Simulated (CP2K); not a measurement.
**Si2H6 (SMILES [SiH3][SiH3]) at SVWN5/aug-cc-pVDZ**

What is the energy change on altering one bond length of Si2H6 at SVWN5/aug-cc-pVDZ? 

The calculation is run with CP2K 2026.2.

1 further run of the same task is left out (set aside as unsound or not needed).

### 1 The system as given

Si2H6 has 8 atoms, charge 0, and is taken as a singlet. As SMILES, `[SiH3][SiH3]`. The coordinates come from a PBE0-D4/def2-TZVP relaxation.

Bond lengths: Si1–Si2 2.338 Å, Si1–H3 1.488 Å, Si1–H4 1.488 Å, Si1–H5 1.488 Å, Si2–H6 1.488 Å, Si2–H7 1.488 Å, Si2–H8 1.488 Å. Some angles: Si1–Si2–H6 110.3°, Si1–Si2–H7 110.3°, Si1–Si2–H8 110.3°, Si2–Si1–H3 110.3°, Si2–Si1–H4 110.3°, Si2–Si1–H5 110.3°, H6–Si2–H7 108.7°, H6–Si2–H8 108.7°, H7–Si2–H8 108.7°, H3–Si1–H4 108.7°.

### 2 A single-point energy at SVWN5/aug-cc-pVDZ

Input file gas.inp:

```
&GLOBAL
  PROJECT gas
  RUN_TYPE ENERGY
  PRINT_LEVEL MEDIUM
&END
&FORCE_EVAL
  METHOD QUICKSTEP
  &DFT
    BASIS_SET_FILE_NAME ./aug_cc_pvdz.basis
    POTENTIAL_FILE_NAME POTENTIAL
    &QS
      METHOD GAPW
      EPS_DEFAULT 1.0E-10
    &END
    &MGRID
      CUTOFF 280
      REL_CUTOFF 50
      NGRIDS 4
    &END
    &POISSON
      PERIODIC NONE
      POISSON_SOLVER MULTIPOLE
    &END
    &SCF
      SCF_GUESS ATOMIC
      EPS_SCF 1.0E-07
      MAX_SCF 80
      ADDED_MOS 5
      &DIAGONALIZATION
        ALGORITHM STANDARD
      &END
      &MIXING
        METHOD BROYDEN_MIXING
        ALPHA 0.2
        NBUFFER 4
      &END
    &END
    &XC
      &XC_FUNCTIONAL
        &LDA_X
        &END
        &LDA_C_VWN
        &END
      &END
    &END
    &PRINT
      &MOMENTS
        PERIODIC F
        REFERENCE COM
        MAX_MOMENT 1
      &END
      &MO ON
        ENERGIES T
        OCCUPATION_NUMBERS T
        NDIGITS 6
        &EACH
          QS_SCF 0
        &END
        ADD_LAST NUMERIC
      &END
      &LOWDIN ON
      &END
      &HIRSHFELD OFF
      &END
    &END
  &END
  &SUBSYS
    &CELL
      ABC 11 11.9 12.2
      PERIODIC NONE
    &END
    &COORD
      Si    -0.340500     0.490200    -1.004900
      Si     0.363500    -0.504400     0.991000
      H      0.833900     0.948200    -1.794900
      H     -1.112900    -0.483900    -1.821900
      H     -1.208000     1.664100    -0.717900
      H      1.139000     0.468600     1.806300
      H      1.228100    -1.680500     0.704000
      H     -0.811000    -0.959200     1.782600
    &END
    &TOPOLOGY
      &CENTER_COORDINATES
      &END
    &END
    &KIND Si
      BASIS_SET aug-cc-pVDZ
      POTENTIAL ALL
      LEBEDEV_GRID 194
      RADIAL_GRID 100
    &END
    &KIND H
      BASIS_SET aug-cc-pVDZ
      POTENTIAL ALL
      LEBEDEV_GRID 194
      RADIAL_GRID 100
    &END
  &END
&END
```

Run with:

```console
OMP_NUM_THREADS=1 cp2k.psmp -i gas.inp -o gas.out
```

The program printed:

```text
CP2K| version string:                                       CP2K version 2026.2
[...]
 GLOBAL| Method name                                                        CP2K
[...]
 GLOBAL| Run type                                                         ENERGY
[...]
 DFT| Spin restricted Kohn-Sham (RKS) calculation                            RKS
 DFT| Multiplicity                                                             1
[...]
 DFT| Charge                                                                   0
[...]
 FUNCTIONAL| LDA_X:
[...]
 FUNCTIONAL| LDA_C_VWN:
[...]
 QS| Method:                                                                GAPW
[...]
 QS| Density cutoff [a.u.]:                                                140.0
[...]
 QS| Relative density cutoff [a.u.]:                                        25.0
[...]
                             - Atoms:                                          8
[...]
                             - Spherical basis functions:                    108
[...]
 Number of electrons:                                                         34
[...]
     1 NoMix/Diag. 0.20E+00    0.8     0.83700116      -580.2205758296 -5.80E+02
[...]
    43 Broy./Diag. 0.20E+00    1.0     0.00000007      -580.1779733798  8.05E-09
  *** SCF run converged in    43 steps ***
[...]
  Overlap energy of the core charge distribution:               0.00000017976547
  Self energy of the core charge distribution:               -259.78365824267144
  Core Hamiltonian energy:                                   -320.94773005187176
  Hartree energy:                                              66.78489209926417
  Exchange-correlation energy:                                 -9.80577277385350
[...]
                     Mulliken Population Analysis
 #  Atom  Element  Kind  Atomic population                           Net charge
       1     Si       1         15.240961                             -1.240961
       2     Si       1         15.241003                             -1.241003
       3     H        2          0.586463                              0.413537
       4     H        2          0.586365                              0.413635
       5     H        2          0.586214                              0.413786
       6     H        2          0.586320                              0.413680
       7     H        2          0.586272                              0.413728
       8     H        2          0.586402                              0.413598
 # Total charge                             34.000000                 -0.000000
[...]
  Dipole moment [Debye]
    X= -0.8270296E-04 Y=  0.8725958E-04 Z=  0.9936181E-04  Total=      0.0001560
 ENERGY| Total FORCE_EVAL ( QS ) energy [hartree]           -580.177973379809828
[...]
```

Run time: 43 s. Hardware: 1 thread of Arm Neoverse V1, shared host; peak memory 1.1 GiB.

### 3 The distorted shape

Input file molecule.xyz:

```xyz
8

Si    -0.080242     0.138019    -1.091003
Si     0.623758    -0.856581     0.904897
H      1.094158     0.596019    -1.881003
H     -0.852642    -0.836081    -1.908003
H     -1.208000     1.664100    -0.717900
H      1.399258     0.116419     1.720197
H      1.488358    -2.032681     0.617897
H     -0.550742    -1.311381     1.696497
```

Input file molecule.inp:

```
&global
  project molecule
  run_type ENERGY
  print_level MEDIUM
&end

&force_eval
  method QS
  &dft
    basis_set_file_name ./aug_cc_pvdz.basis
    potential_file_name POTENTIAL
    charge 0
    multiplicity 1
    &qs
      method GAPW
      eps_default 1.0E-10
    &end
    &mgrid
      cutoff 280
      rel_cutoff 50
      ngrids 4
    &end
    &poisson
      periodic NONE
      poisson_solver MULTIPOLE
    &end
    &scf
      scf_guess ATOMIC
      eps_scf 1.0E-07
      max_scf 80
      added_mos 5
      &diagonalization
        algorithm STANDARD
      &end
      &mixing
        method BROYDEN_MIXING
        alpha 0.3
        nbuffer 4
      &end
    &end
    &xc
      &xc_functional
        &lda_x
        &end
        &lda_c_vwn
        &end
      &end
    &end
    &print
      &moments
        periodic F
        reference COM
        max_moment 1
      &end
      &mo ON
        energies T
        occupation_numbers T
        ndigits 6
        &each
          qs_scf 0
        &end
        add_last NUMERIC
      &end
      &lowdin ON
      &end
      &hirshfeld OFF
      &end
    &end
  &end
  &subsys
    &cell
      abc [angstrom] 11.3 12.3 12.2
      periodic NONE
    &end
    &topology
      coord_file_name molecule.xyz
      coord_file_format XYZ
      &center_coordinates
      &end
    &end
    &kind Si
      basis_set aug-cc-pVDZ
      potential ALL
      lebedev_grid 194
      radial_grid 100
    &end
    &kind H
      basis_set aug-cc-pVDZ
      potential ALL
      lebedev_grid 194
      radial_grid 100
    &end
  &end
&end
```

Run with:

```console
OMP_NUM_THREADS=1 cp2k.psmp -i molecule.inp -o molecule.out
```

The program printed:

```text
CP2K| version string:                                       CP2K version 2026.2
[...]
 GLOBAL| Method name                                                        CP2K
[...]
 GLOBAL| Run type                                                         ENERGY
[...]
 DFT| Spin restricted Kohn-Sham (RKS) calculation                            RKS
 DFT| Multiplicity                                                             1
[...]
 DFT| Charge                                                                   0
[...]
 FUNCTIONAL| LDA_X:
[...]
 FUNCTIONAL| LDA_C_VWN:
[...]
 QS| Method:                                                                GAPW
[...]
 QS| Density cutoff [a.u.]:                                                140.0
[...]
 QS| Relative density cutoff [a.u.]:                                        25.0
[...]
                             - Atoms:                                          8
[...]
                             - Spherical basis functions:                    108
[...]
 Number of electrons:                                                         34
[...]
     1 NoMix/Diag. 0.30E+00    0.9     0.83584108      -580.1378458716 -5.80E+02
[...]
    36 Broy./Diag. 0.30E+00    1.0     0.00000003      -580.1469135164 -1.07E-09
  *** SCF run converged in    36 steps ***
[...]
  Overlap energy of the core charge distribution:               0.00000014981023
  Self energy of the core charge distribution:               -259.78365824267144
  Core Hamiltonian energy:                                   -321.10701351668132
  Hartree energy:                                              66.94053875764168
  Exchange-correlation energy:                                 -9.73462163469272
[...]
                     Mulliken Population Analysis
 #  Atom  Element  Kind  Atomic population                           Net charge
       1     Si       1         14.875588                             -0.875588
       2     Si       1         15.204078                             -1.204078
       3     H        2          0.581859                              0.418141
       4     H        2          0.581721                              0.418279
       5     H        2          0.987583                              0.012417
       6     H        2          0.588726                              0.411274
       7     H        2          0.591542                              0.408458
       8     H        2          0.588903                              0.411097
 # Total charge                             34.000000                  0.000000
[...]
  Dipole moment [Debye]
    X=  0.3388285E+00 Y= -0.4592876E+00 Z= -0.5346092E-02  Total=      0.5707701
 ENERGY| Total FORCE_EVAL ( QS ) energy [hartree]           -580.146913516409199
[...]
```

Wall time 38 s (1 thread of Arm Neoverse V1, shared host); peak memory 1.1 GiB.

### 4 Summary of results

Level: SVWN5/aug-cc-pVDZ.

| quantity | value |
| --- | --- |
| first shape: total energy | -580.17797 Eh |
| first shape: dipole moment | 0.00 D |
| first shape: HOMO energy | -7.33 eV |
| first shape: LUMO energy | -0.72 eV |
| first shape: HOMO–LUMO gap | 6.61 eV |
| distorted shape: total energy | -580.14691 Eh |
| distorted shape: dipole moment | 0.57 D |
| distorted shape: HOMO energy | -7.26 eV |
| distorted shape: LUMO energy | -1.81 eV |
| distorted shape: HOMO–LUMO gap | 5.45 eV |
| energy change with the Si1–H5 bond stretched from 1.488 to 1.934 Å | 0.845 eV |

What this shows: With the Si1–H5 bond stretched from 1.488 to 1.934 Å the energy rises by 0.85 eV (19.5 kcal/mol). The first shape isn't relaxed at this level, so the change isn't measured from a minimum.
